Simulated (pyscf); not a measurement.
Thermochemistry of product channels of H₃C–Zn–Cl + methyl (CH₃•) on the doublet surface, in eV, from CCSD(T)/def2-TZVPP + ΔMP2(QZVPP) energies (ideal gas, 1 atm, RRHO with modes under 100 cm⁻¹ raised to 100, one conformer, R ln 2 for chiral ones without a mode under 150 cm⁻¹). Single points on ωB97X-D3(BJ)/def2-SVP structures (PySCF, gas phase). MP2 and CC: frozen core, UHF for open shells. ΔMP2 is the change of the MP2 total energy from the triple- to the quadruple-zeta basis.

```
products                        ΔE  ΔH(298 K)  ΔG(298 K)  ΔG(1200 K)
---------------------------  -----  ---------  ---------  ----------
ethane (H₃C–CH₃) + [Cl–Zn]•  -0.74      -0.53      -0.49       -0.22
•H₂C–Zn–Cl + methane (CH₄)   -0.16      -0.11      -0.10       -0.04
```

These are energies of the channels, which say nothing of barriers. The CCSD(T) − MP2 part came from the unnamed code, without density fitting, on the same reference. The frozen core leaves the outer d or s,p core shells of the metals and heavy elements correlated in the MP2 and CC values, and def2-TZVPP describes them poorly, which can shift differences by a few kcal/mol. The term symbol of open-shell Cl–Zn was not checked; spin-orbit terms and orbital degeneracy are left out. Elements up to Kr have no core potential and no relativistic terms here.
